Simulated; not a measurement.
# Cost against result

The pair of CH₃F (SMILES CF, atoms 1–5) and OCS (SMILES O=C=S, atoms 6–8), both closed shells, in one local arrangement (a lower one may exist), relaxed at PBE0-D4/def2-TZVP:

C1  (-0.089, 0.027, -1.477)
F2  (-0.330, 0.939, -0.471)
H3  (0.690, 0.422, -2.133)
H4  (-1.010, -0.128, -2.043)
H5  (0.239, -0.913, -1.030)
O6  (0.471, -1.153, 1.686)
C7  (0.197, -0.220, 2.307)
S8  (-0.168, 1.028, 3.161)
(Å)

Interaction energies are counterpoise-corrected; the time is that of the whole pair.

Computed with an electronic-structure code (basis: as named in each row); correlated methods freeze the cores. B3LYP uses VWN-RPA correlation. Extrapolation: Hartree–Fock as exp(−7.88 √X), correlation as X^−2.97.

Times are rough, for one single point on 4 threads of a shared host (Arm Neoverse V2).

The estimate by CCSD(T) at an estimated basis limit (MP2 extrapolated from triple and quadruple zeta, plus CCSD(T) − MP2 in triple zeta) is -7.3 kJ/mol.

```tsv
method	basis	time (s)	interaction energy (kJ/mol)	method less estimate
HF	STO-3G	under 1	-1.3	6.1
PBE-D4	STO-3G	under 1	-5.5	1.8
SPW92	def2-SVP	under 1	-8.6	-1.3
B3LYP-D4	6-31G	under 1	-9.6	-2.3
PBE-D4	def2-SVP	under 1	-6.6	0.8
PBE0-D4	def2-SVP	under 1	-6.8	0.6
PBE-D4	def2-TZVPPD	2	-7.0	0.3
revPBE-D4	def2-TZVPPD	2	-5.8	1.5
BLYP-D4	def2-TZVPPD	2	-6.4	0.9
CCSD(T)	def2-SVP	2	-3.2	4.1
PBE0-D4	def2-TZVPPD	2	-6.9	0.4
HSE06-D4	def2-TZVPPD	2	-6.8	0.5
wB97M-V	def2-SVP	2	-6.8	0.5
B3LYP-D4	def2-TZVPPD	2	-7.2	0.1
r2SCAN-D4	def2-TZVPPD	3	-7.3	0.0
B2PLYP	def2-TZVPPD	5	-3.9	3.4
wB97X-V	def2-TZVPPD	6	-7.4	-0.1
wB97M-V	def2-TZVPPD	7	-7.2	0.1
B97M-V	def2-TZVPPD	8	-6.8	0.5
MP2	def2-QZVPPD	15	-6.8	0.5
CCSD(T)	def2-TZVPPD	150	-6.6	0.8
```

No T1 diagnostic of these runs exceeds 0.021.
